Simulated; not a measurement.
C4H6, SMILES `CC#CC` (charge 0, multiplicity 1).

Cartesian coordinates (Å):
```xyz
10

C      2.0470    -0.1994    -0.0642
C      0.5978    -0.0582    -0.0707
C     -0.5978     0.0582    -0.0761
C     -2.0470     0.1994    -0.0826
H      2.3504    -1.1245     0.4312
H      2.5212     0.6317     0.4627
H      2.4453    -0.2198    -1.0811
H     -2.4789    -0.2144    -0.9967
H     -2.4974    -0.3227     0.7646
H     -2.3407     1.2497    -0.0211
```
Charge 0, multiplicity 1.

Frozen-core energies in 6-31g from the program at a geometry from B3LYP-D3(BJ)/def2-TZVP; the HF reference has <S^2> = 0.00 and the T1 diagnostic is 0.009.

| level | energy (Ha) |
|---|---|
| HF | -154.85213 |
| MP2 | -155.20813 |
| CCSD | -155.24561 |
| CCSD(T) | -155.25648 |

**Question.** Estimate the energies of CCSDT and CCSDT(Q), and give each level's difference from CCSDT(Q).

**Answer.** 
```csv
level,energy (Ha),difference from CCSDT(Q) (mHa)
MP2,-155.20813,50.03
CCSD,-155.24561,12.56
CCSD(T),-155.25648,1.68
CCSDT,-155.25695,1.21
CCSDT(Q),-155.25817,0.00
```
